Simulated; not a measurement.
**Nudged elastic band run: CH$_{5}$ClSi**

Input:

```yaml
crystal:
  periodic: [false, false, false]
  atoms:
    - { symbol: Si, position_ang: [-0.442968, -2.048028, -0.700854] }
    - { symbol: Cl, position_ang: [1.265436, -2.787313, 0.264791] }
    - { symbol: H, position_ang: [-0.380513, 0.869989, -0.926487] }
    - { symbol: C, position_ang: [0.069847, 1.304094, -0.028125] }
    - { symbol: H, position_ang: [-1.180414, -1.702899, 0.58623] }
    - { symbol: H, position_ang: [0.808111, 0.622151, 0.402525] }
    - { symbol: H, position_ang: [-0.708888, 1.507714, 0.70856] }
    - { symbol: H, position_ang: [0.56929, 2.234393, -0.306541] }
basis:
  gaussian: { orbitals: "6-31G*" }
hamiltonian:
  xc: cam_b3lyp
neb:
  order_check: false
  images: 7
  f_tol: 0.2
  max_iterations: 60
  final_atoms:
    - { symbol: Si, position_ang: [-0.31088533, -0.73645346, -0.31009933] }
    - { symbol: Cl, position_ang: [1.33867929, -1.99060976, -0.44903622] }
    - { symbol: H, position_ang: [-0.88562551, -0.61772478, -1.66951145] }
    - { symbol: C, position_ang: [0.21005542, 0.92498693, 0.35797174] }
    - { symbol: H, position_ang: [-1.28900667, -1.39965603, 0.58188184] }
    - { symbol: H, position_ang: [0.66334013, 0.82942317, 1.34855704] }
    - { symbol: H, position_ang: [-0.66109203, 1.58338932, 0.44498249] }
    - { symbol: H, position_ang: [0.9344357, 1.40674561, -0.30464711] }
  initial_path:
    images:
      - { positions_ang: [[-0.442968, -2.048028, -0.700854], [1.265436, -2.787313, 0.264791], [-0.380513, 0.869989, -0.926487], [0.069847, 1.304094, -0.028125], [-1.180414, -1.702899, 0.58623], [0.808111, 0.622151, 0.402525], [-0.708888, 1.507714, 0.70856], [0.56929, 2.234393, -0.306541]] }
      - { positions_ang: [[-0.45181549, -1.84638235, -0.673749], [1.27558828, -2.61517897, 0.19422742], [-0.35095325, 0.70975567, -0.96236888], [0.0765845, 1.20678946, 0.00071394], [-1.19939487, -1.59704467, 0.59974137], [0.81668398, 0.58681163, 0.48516239], [-0.72738634, 1.43588221, 0.68979674], [0.56059419, 2.11946802, -0.33342498]] }
      - { positions_ang: [[-0.46066299, -1.64473669, -0.646644], [1.28574057, -2.44304494, 0.12366385], [-0.3213935, 0.54952235, -0.99825076], [0.08332201, 1.10948491, 0.02955288], [-1.21837574, -1.49119034, 0.61325273], [0.82525696, 0.55147226, 0.56779977], [-0.74588468, 1.36405042, 0.67103348], [0.55189837, 2.00454304, -0.36030896]] }
      - { positions_ang: [[-0.46951048, -1.44309104, -0.61953899], [1.29589285, -2.27091092, 0.05310027], [-0.29183375, 0.38928902, -1.03413263], [0.09005951, 1.01218037, 0.05839181], [-1.23735661, -1.38533601, 0.6267641], [0.83382994, 0.51613289, 0.65043716], [-0.76438302, 1.29221863, 0.65227021], [0.54320256, 1.88961806, -0.38719293]] }
      - { positions_ang: [[-0.47835798, -1.24144539, -0.59243399], [1.30604513, -2.09877689, -0.0174633], [-0.262274, 0.2290557, -1.07001451], [0.09679701, 0.91487583, 0.08723075], [-1.25633748, -1.27948168, 0.64027547], [0.84240292, 0.48079352, 0.73307455], [-0.78288135, 1.22038683, 0.63350695], [0.53450674, 1.77469308, -0.41407691]] }
      - { positions_ang: [[-0.43648982, -1.11519741, -0.52185032], [1.31420367, -2.07173511, -0.12535653], [-0.41811188, 0.01736058, -1.21988875], [0.12511161, 0.9174036, 0.154916], [-1.26450478, -1.30952527, 0.62567706], [0.79763723, 0.56795093, 0.88694517], [-0.75243402, 1.31113746, 0.58637584], [0.63448898, 1.68270621, -0.38671946]] }
      - { positions_ang: [[-0.39462166, -0.98894943, -0.45126666], [1.32236221, -2.04469332, -0.23324976], [-0.57394976, -0.19433454, -1.36976298], [0.15342622, 0.91993138, 0.22260125], [-1.27267207, -1.33956886, 0.61107865], [0.75287153, 0.65510834, 1.04081579], [-0.72198669, 1.40188808, 0.53924472], [0.73447122, 1.59071934, -0.35936201]] }
      - { positions_ang: [[-0.3527535, -0.86270144, -0.38068299], [1.33052075, -2.01765154, -0.34114299], [-0.72978763, -0.40602966, -1.51963721], [0.18174082, 0.92245916, 0.29028649], [-1.28083937, -1.36961244, 0.59648024], [0.70810583, 0.74226576, 1.19468642], [-0.69153936, 1.4926387, 0.49211361], [0.83445346, 1.49873247, -0.33200456]] }
      - { positions_ang: [[-0.31088533, -0.73645346, -0.31009933], [1.33867929, -1.99060976, -0.44903622], [-0.88562551, -0.61772478, -1.66951145], [0.21005542, 0.92498693, 0.35797174], [-1.28900667, -1.39965603, 0.58188184], [0.66334013, 0.82942317, 1.34855704], [-0.66109203, 1.58338932, 0.44498249], [0.9344357, 1.40674561, -0.30464711]] }
```

Run as:

```bash
$ dft run input.yaml --threads 2 --pin off --max-ram 3072MiB --backend cpu --events-out ev --progress --plain --runs-dir out
```

Output, in part (warnings, iteration lines, the closing report on the highest movable image, with atoms numbered from 0):

```
NEB end point (image 0): max|allowed force component| = 1.990e-2 eV/Å (the criterion of neb.relax_end_points is 4.000e-2)
NEB end point (image 8): max|allowed force component| = 6.360e-3 eV/Å (the criterion of neb.relax_end_points is 4.000e-2)
NEB iter   1: max|band force component| = 6.638e0 eV/Å  barrier→ = 1.9657 eV  barrier← = 3.8465 eV  Δτ_max = 0.2000 Å  (220 SCF iters)
NEB iter   2: max|band force component| = 2.637e0 eV/Å  barrier→ = 1.3441 eV  barrier← = 3.2249 eV  Δτ_max = 0.1365 Å  (202 SCF iters)
NEB iter   3: max|band force component| = 1.337e0 eV/Å  barrier→ = 1.4719 eV  barrier← = 3.3527 eV  Δτ_max = 0.0655 Å  (200 SCF iters)
NEB iter   4: max|band force component| = 1.141e0 eV/Å  barrier→ = 1.4157 eV  barrier← = 3.2965 eV  CI = image 4  Δτ_max = 0.1414 Å  (195 SCF iters)
NEB iter   5: max|band force component| = 8.109e-1 eV/Å  barrier→ = 1.5830 eV  barrier← = 3.4638 eV  CI = image 4  Δτ_max = 0.0877 Å  (197 SCF iters)
NEB iter   6: max|band force component| = 2.944e-1 eV/Å  barrier→ = 1.5908 eV  barrier← = 3.4716 eV  CI = image 4  Δτ_max = 0.0332 Å  (189 SCF iters)
NEB iter   7: max|band force component| = 1.354e-1 eV/Å  barrier→ = 1.5879 eV  barrier← = 3.4687 eV  CI = image 4  Δτ_max = 0.0000 Å  (357 SCF iters)
Total energy: -21515.67323866 eV, -790.6864076735 hartree
Atom 0 at    -0.449248    -1.157267    -0.548224 Å, force     0.017981    -0.048674     0.059148 eV/Å
Atom 1 at     1.392374    -2.068758    -0.177132 Å, force    -0.007739    -0.000970    -0.016917 eV/Å
Atom 2 at    -0.362290     0.196176    -1.172999 Å, force    -0.033888     0.016496    -0.102399 eV/Å
Atom 3 at     0.093004     0.860051     0.167590 Å, force     0.051819     0.068898     0.127558 eV/Å
Atom 4 at    -1.268757    -1.270966     0.675221 Å, force     0.006159     0.011590    -0.009860 eV/Å
Atom 5 at     0.770412     0.555208     0.967487 Å, force    -0.007907    -0.030764    -0.008477 eV/Å
Atom 6 at    -0.802455     1.331658     0.573962 Å, force    -0.013549    -0.007487    -0.042589 eV/Å
Atom 7 at     0.626861     1.553999    -0.485807 Å, force    -0.012876    -0.009089    -0.006465 eV/Å
Dipole moment:    -0.246533     0.447436     0.084912 e Å
```

The forces met the threshold. The threshold of 0.2 eV/Å is loose, so the images may lie well off the minimum-energy path. Neighbouring images differ by up to 1.6 eV, so the band resolves the path poorly. Another band between the same ends (7 images) ends at a top of the same energy, where a vibrational analysis finds 1 clearly imaginary mode. The orbitals stay closed-shell, which can raise the energy where a bond breaks towards radicals; this wasn't checked here.

Final band (atoms are numbered from 1 in the order of the input):

| image | path coordinate (Å) | energy (kcal/mol) | H3–C4 (Å) | Si1–H3 (Å) | Si1–C4 (Å) |
| --- | --- | --- | --- | --- | --- |
| 0 | 0.00 | 0.0 | 1.09 | 2.93 | 3.46 |
| 1 | 0.55 | 0.1 | 1.10 | 2.63 | 3.32 |
| 2 | 1.09 | 1.3 | 1.10 | 2.24 | 3.01 |
| 3 | 1.64 | 9.7 | 1.16 | 1.80 | 2.56 |
| 4 | 2.19 | 36.6 | 1.56 | 1.49 | 2.21 |
| 5 | 2.64 | 4.6 | 1.94 | 1.44 | 1.94 |
| 6 | 3.10 | -32.3 | 2.36 | 1.46 | 1.84 |
| 7 | 3.56 | -42.9 | 2.72 | 1.48 | 1.86 |
| 8 | 4.02 | -43.4 | 2.77 | 1.48 | 1.86 |

Time of the run: 53 s on 2 threads of Intel(R) Xeon(R) 6975P-C (Granite Rapids) (shared host), peak memory 0.15 GiB.
